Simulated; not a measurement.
Stretching the C1–C2 bond in C2H4 (SMILES C=C) (multiplicity 1 held, fragments rigid). Energies count from the point at 1.325 Å.
Geometry at that point (charge 0, multiplicity 1):
```xyz
6

C     -0.662    -0.005    -0.018
C      0.662     0.005     0.018
H     -1.239     0.912    -0.008
H     -1.224    -0.930    -0.061
H      1.239    -0.912     0.008
H      1.224     0.930     0.061
```

R- and RO- levels are restricted; in cc, def2 and unpolarised 6-31G sets they are followed outwards from rest. Unrestricted levels (U-) break spin symmetry where that is lower. Active spaces are followed from a long bond inwards. Curves can end on different states.

Frozen-core correlation.

Codes used: unnamed code (Gaussian orbitals). Values without a source in brackets are computed.

Energies in kJ/mol.

```json
[
 {"R (Å)": "1.060", "U-HF/cc-pVDZ": "391", "R-MP2/cc-pVDZ": "426", "U-MP2/cc-pVDZ": "426", "R-CCSD(T)/cc-pVDZ": "436", "U-CCSD(T)/cc-pVDZ": "436", "FIC-MRCISD+Q on CASSCF(4,4)/cc-pVDZ": "437"},
 {"R (Å)": "1.192", "U-HF/cc-pVDZ": "73", "R-MP2/cc-pVDZ": "92", "U-MP2/cc-pVDZ": "92", "R-CCSD(T)/cc-pVDZ": "96", "U-CCSD(T)/cc-pVDZ": "96", "FIC-MRCISD+Q on CASSCF(4,4)/cc-pVDZ": "97"},
 {"R (Å)": "1.325", "U-HF/cc-pVDZ": "0", "R-MP2/cc-pVDZ": "0", "U-MP2/cc-pVDZ": "0", "R-CCSD(T)/cc-pVDZ": "0", "U-CCSD(T)/cc-pVDZ": "0", "FIC-MRCISD+Q on CASSCF(4,4)/cc-pVDZ": "0"},
 {"R (Å)": "1.457", "U-HF/cc-pVDZ": "36", "R-MP2/cc-pVDZ": "29", "U-MP2/cc-pVDZ": "80", "R-CCSD(T)/cc-pVDZ": "24", "U-CCSD(T)/cc-pVDZ": "27", "FIC-MRCISD+Q on CASSCF(4,4)/cc-pVDZ": "23"},
 {"R (Å)": "1.590", "U-HF/cc-pVDZ": "107", "R-MP2/cc-pVDZ": "113", "U-MP2/cc-pVDZ": "178", "R-CCSD(T)/cc-pVDZ": "103", "U-CCSD(T)/cc-pVDZ": "111", "FIC-MRCISD+Q on CASSCF(4,4)/cc-pVDZ": "101"},
 {"R (Å)": "1.788", "U-HF/cc-pVDZ": "234", "R-MP2/cc-pVDZ": "269", "U-MP2/cc-pVDZ": "329", "R-CCSD(T)/cc-pVDZ": "252", "U-CCSD(T)/cc-pVDZ": "270", "FIC-MRCISD+Q on CASSCF(4,4)/cc-pVDZ": "250"},
 {"R (Å)": "1.987", "U-HF/cc-pVDZ": "349", "R-MP2/cc-pVDZ": "416", "U-MP2/cc-pVDZ": "474", "R-CCSD(T)/cc-pVDZ": "395", "U-CCSD(T)/cc-pVDZ": "417", "FIC-MRCISD+Q on CASSCF(4,4)/cc-pVDZ": "392"},
 {"R (Å)": "2.318", "U-HF/cc-pVDZ": "458", "R-MP2/cc-pVDZ": "589", "U-MP2/cc-pVDZ": "649", "R-CCSD(T)/cc-pVDZ": "565", "U-CCSD(T)/cc-pVDZ": "591", "FIC-MRCISD+Q on CASSCF(4,4)/cc-pVDZ": "568"},
 {"R (Å)": "2.649", "U-HF/cc-pVDZ": "494", "R-MP2/cc-pVDZ": "665", "U-MP2/cc-pVDZ": "711", "R-CCSD(T)/cc-pVDZ": "631", "U-CCSD(T)/cc-pVDZ": "684", "FIC-MRCISD+Q on CASSCF(4,4)/cc-pVDZ": "665"},
 {"R (Å)": "3.047", "U-HF/cc-pVDZ": "506", "R-MP2/cc-pVDZ": "642", "U-MP2/cc-pVDZ": "734", "R-CCSD(T)/cc-pVDZ": "590", "U-CCSD(T)/cc-pVDZ": "721", "FIC-MRCISD+Q on CASSCF(4,4)/cc-pVDZ": "711"},
 {"R (Å)": "3.576", "U-HF/cc-pVDZ": "509", "R-MP2/cc-pVDZ": "459", "U-MP2/cc-pVDZ": "741", "R-CCSD(T)/cc-pVDZ": "481", "U-CCSD(T)/cc-pVDZ": "731", "FIC-MRCISD+Q on CASSCF(4,4)/cc-pVDZ": "727"},
 {"R (Å)": "4.239", "U-HF/cc-pVDZ": "510", "R-MP2/cc-pVDZ": "60", "U-MP2/cc-pVDZ": "743", "R-CCSD(T)/cc-pVDZ": "392", "U-CCSD(T)/cc-pVDZ": "733", "FIC-MRCISD+Q on CASSCF(4,4)/cc-pVDZ": "731"}
]
```

Doubts at one or more of the structures used: a spin-contaminated determinant (U-HF/cc-pVDZ, U-MP2/cc-pVDZ, U-CCSD(T)/cc-pVDZ); a restricted determinant that unrestricted orbitals would lower (R-MP2/cc-pVDZ, R-CCSD(T)/cc-pVDZ); other coupled-cluster roots lie near (R-CCSD(T)/cc-pVDZ); T1 above 0.05 (U-CCSD(T)/cc-pVDZ); the program's own flag: large difference (U-CCSD(T)/cc-pVDZ).

The program is an electronic-structure code.
